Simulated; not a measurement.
Input file:

```yaml
crystal:
  periodic: [false, false, false]
  atoms:
    - {symbol: Al, position_ang: [-0.015433, -0.009008, 0.280696]}
    - {symbol: Al, position_ang: [-0.016266, -0.025151, -2.090873]}
    - {symbol: H, position_ang: [0.031698, 0.034159, 1.810177]}
basis:
  gaussian: {orbitals: cc-pVTZ}
magnetization: {spin_polarized: true, initial_magnetization: 3}
hamiltonian: {xc: {name: B3LYP}}
```

```sh
$ dft run in.yaml --threads 1 --pin off --events-out ev --progress --plain --max-ram 2393MiB
```

The program prints:

```
630 factors; their error is unknown
mean field evaluation 1: about -13207.6730 eV, gradient 8.4e0 eV
mean field evaluation 2: about -13206.8537 eV, gradient 1.1e1 eV
mean field evaluation 4: about -13208.4725 eV, gradient 4.1e-1 eV
mean field evaluation 8: about -13208.5008 eV, gradient 6.4e-2 eV
mean field evaluation 16: about -13208.5008 eV, gradient 3.1e-5 eV
mean field -13208.50084253 eV, -485.4034529196 hartree, gradient 3.1e-5 eV, S^2 3.752836; 0 other end points of the search recorded, 0 dependent functions left out
reference -13208.50104221 eV, -485.4034602578 hartree; 15, 12 occupied and 67, 70 virtual orbitals, 630 factors
Total energy: -13208.50104221 eV, -485.4034602578 hartree
```

Ran on 1 thread of Arm Neoverse V1, shared host: 2.6 s wall, 0.14 GiB peak host memory.
